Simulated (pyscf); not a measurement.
# Routes from F–CH=CH–F (SMILES FC=CF) + F–C:–F (SMILES F[C]F) [singlet]

Candidate steps break at most two bonds and form at most two. Each was searched with GFN2-xTB (tblite) first. PySCF, gas phase, ωB97X-D3(BJ)/def2-SVP geometries. Energies: ωB97M-D3(BJ)/def2-TZVP, eV, from the separated reactants (the alkene as its trans isomer), singlet surface; ΔG‡ with ideal gas, 1 atm, RRHO with modes under 100 cm⁻¹ raised to 100, one conformer, R ln 2 for chiral ones without a mode under 150 cm⁻¹.

```
products                                       type   ΔE‡     ΔE  ΔG‡ 298 K  ΔG‡ 900 K  ν‡ (cm⁻¹)
------------------------------------  -------------  ----  -----  ---------  ---------  ---------
cyclic C₃H₂F₄ (SMILES FC1C(F)C1(F)F)  cycloaddition  0.60  -1.73       1.14       2.14       478i
F–CH=C(F)–CH(F)–F                         insertion  1.80  -2.46       2.26       3.19      1548i
```

Row 1: The saddle found has the two CHF fluorines cis, so it belongs to the cis alkene, though its barrier is counted from the trans one. ΔE is that of the trans ring. On the product side the descent ends in the cis ring (no frequency run), 0.11 eV over the trans ring and 2.37 eV under the saddle at ωB97X-D3(BJ)/def2-TZVP.

Row 2: The saddle keeps the alkene's two fluorines trans; ΔE is that of the product with them cis.

Plain bond fissions and candidates not yet searched are not listed, and one of them may be faster. Each barrier is that of the saddle found; lower ones may exist. One closed-shell reference is unstable to symmetry breaking; treat the single-reference values with care.
